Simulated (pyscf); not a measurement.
silylene (SiH₂) [singlet] + ammonia (NH₃) -> H₂N–SiH: [singlet] + hydrogen (H₂) (four-centre exchange; singlet surface; H–Si, H–N broken, N–Si, H–H formed). PySCF, gas phase, ωB97X-D3(BJ)/def2-SVP geometries. Energies in kcal/mol from the separated reactants.

| level | barrier | reaction energy |
|---|---|---|
| ωB97X-D3(BJ)/def2-TZVP | 2.6 | -26.4 |
| PBE/def2-TZVP | -2.6 | -26.7 |
| B3LYP-D3(BJ)/def2-TZVP | 3.3 | -26.4 |
| PBE0-D3(BJ)/def2-TZVP | -0.8 | -25.7 |
| ωB97M-D3(BJ)/def2-TZVP | 3.6 | -25.7 |
| HF/def2-TZVP | 21.8 | -20.2 |

On the reactant side the descent ends in an adduct with a N–Si contact, 32.6 kcal/mol under the separated species and 35.2 kcal/mol under the saddle at ωB97X-D3(BJ)/def2-TZVP. At PBE, PBE0-D3(BJ) the saddle lies under the separated reactants, which points to a path from their complex (located at ωB97X-D3(BJ) alone). What is counted as formed (N–Si) is already present as a longer contact in the reactant adduct; forming that adduct is a step of its own. At the saddle there is also a short H–Si contact that neither side keeps. This is the saddle that the search found; another between the same sides may lie lower.
